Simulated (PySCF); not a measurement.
Species: C₃H₇NO₂.
Cartesian coordinates in Å at the PBE0-D3(BJ)/def2-SVP level; atoms count from 1:
```xyz
13
C3H7NO2 angstrom
C     -0.988   -0.952   -0.055
C     -0.213    0.299   -0.422
C      1.288    0.090   -0.475
N     -0.508    1.364    0.610
O     -1.023    2.385    0.223
O     -0.203    1.114    1.754
H     -0.661   -1.328    0.925
H     -2.069   -0.755   -0.016
H     -0.808   -1.729   -0.811
H     -0.585    0.737   -1.357
H      1.527   -0.662   -1.240
H      1.658   -0.264    0.497
H      1.811    1.022   -0.735
```

The closed-shell ground state was solved at several levels (PySCF, density fitting, gas phase, non-relativistic).

```csv
level,basis functions,total energy (Eh),HOMO (eV),LUMO (eV),gap (eV),dipole (D)
PBE0/pcSseg-1,137,-323.2550,-8.52,-1.59,6.93,3.80
B3LYP/pcJ-1,232,-323.6609,-8.23,-1.88,6.35,3.75
B3LYP/def2-SVPD,182,-323.4321,-8.43,-2.15,6.28,3.87
```

Question: Estimate the row for wB97X-D/pcSseg-2, a basis of 314 functions; the other rows only guide the guess.

Answer: Total energy -323.6716 Eh, HOMO -10.53 eV, LUMO 0.20 eV, gap 10.73 eV, dipole 3.91 D.

Question: Over all these levels, which gives the widest orbital gap and which the narrowest?

Answer: wB97X-D/pcSseg-2 (range-separated hybrid) has the widest, 10.73 eV, and B3LYP/def2-SVPD (global hybrid, 20 % exact exchange) the narrowest, 6.28 eV. Functional and basis both differ between the two, so the spread mixes both effects.

Question: How far do the dipole and the HOMO energy spread over the levels?

Answer: The dipole runs from 3.75 to 3.91 D (mean 3.83 D) and the HOMO from -10.53 to -8.23 eV.

One conformer stands for the species.

Note: wB97X-D ran without an empirical dispersion term, which enters the total energy and its gradient alone.

Wall time of the runs with 13 atoms in the input: PBE0/pcSseg-1 NMR shielding, 24 s; B3LYP/pcJ-1 indirect spin-spin coupling, 61 s; wB97X-D/pcSseg-2 NMR shielding, 2.2 min; TDDFT B3LYP/def2-SVPD, 5.1 min. They ran on one thread (processor not recorded). This isn't a like-for-like benchmark.
